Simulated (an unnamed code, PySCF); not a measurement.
Molecule: CHF₃, net charge 0, singlet state. 
Coordinates optimised at B3LYP-D3(BJ)/def2-TZVP (unnamed code):
```xyz
5

C      0.0005     0.0013     0.3394
H      0.0023     0.0053     1.4297
F      0.0060     1.2554    -0.1331
F      1.0843    -0.6338    -0.1277
F     -1.0909    -0.6231    -0.1243
```
Charge 0, spin multiplicity 1.

Total electronic energies in hartree. Correlated levels leave the core frozen unless marked. No spin-orbit coupling. No relativistic terms. Basis-set limits of correlation are two-point, X^-3; Hartree-Fock from the larger set.

```
level                                program  energy (Eh)
----------------------------  --------------  -----------
BLYP-D4/def2-TZVPD           unnamed + dftd4   -338.36560
BP86/def2-TZVPD                        PySCF   -338.39258
M06-L/def2-TZVPD                       PySCF   -338.33614
B3LYP-D4/def2-TZVPD          unnamed + dftd4   -338.39865
PBE0/def2-TZVP                       unnamed   -338.06557
MP2/cc-pwCVTZ                        unnamed   -337.84333
CCSD/STO-3G                          unnamed   -332.21690
CCSD/cc-pVTZ                         unnamed   -337.82344
CCSD(T)/CBS(cc-pVTZ,cc-pVQZ)         unnamed    -338.0186
```

Totals of different functionals don't rank their quality; only differences between species are comparable.
